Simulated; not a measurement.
Reaction: CH4O (SMILES CO) → CH3O (SMILES [O]C, doublet) + H (doublet) (the H-O bond breaks)
Each species at its own B3LYP-D3(BJ)/def2-TZVP minimum.

Total energies in hartree. Radicals and triplets start from unrestricted determinants; spin-orbit coupling is neglected. Correlated methods leave the cores frozen. No relativity. Where a partner has so few electrons that a lower coupled-cluster level is exact, that level stands in.

```csv
species,HF/cc-pVTZ,CCSD(T)/cc-pVTZ,HF/cc-pVQZ,CCSD(T)/cc-pVQZ,CCSD(T)/cc-pVDZ,CCSDT(Q)/cc-pVDZ
"1: CH4O (methanol, SMILES CO)",-115.08908,-115.55073,-115.09858,-115.58888,-115.42014,-115.42130
"2: CH3O (SMILES C[O], doublet)",-114.46570,-114.87469,-114.47449,-114.91011,-114.75483,-114.75595
3: H (doublet),-0.49981,-0.49981,-0.49995,-0.49995,-0.49928,-0.49928
```

**Question.** Work out the bond dissociation energy (0 K, harmonic B3LYP-D3(BJ) zero-point energies) in kcal/mol: take Hartree-Fock from cc-pVQZ, extrapolate the CCSD(T) correlation energy as X^-3 (X = 3, 4), and add CCSDT(Q) - CCSD(T) in cc-pVDZ. The further terms named in the bracket sum to -0.01494 hartree. 1 hartree = 627.51 kcal/mol.

**Answer.** 
Species 1: correlation (64·(-0.49030) - 27·(-0.46165))/37 = -0.51121; step -0.00116; E1 = -115.09858 + (-0.51121) + (-0.00116) = -115.61095
Species 2: correlation (64·(-0.43562) - 27·(-0.40899))/37 = -0.45505; step -0.00112; E2 = -114.47449 + (-0.45505) + (-0.00112) = -114.93066
Species 3: correlation (64·(0.00000) - 27·(0.00000))/37 = 0.00000; step +0.00000; E3 = -0.49995 + (0.00000) + (+0.00000) = -0.49995
-1·E1 +1·E2 +1·E3 -0.01494 = 0.16540 hartree = 103.8 kcal/mol.
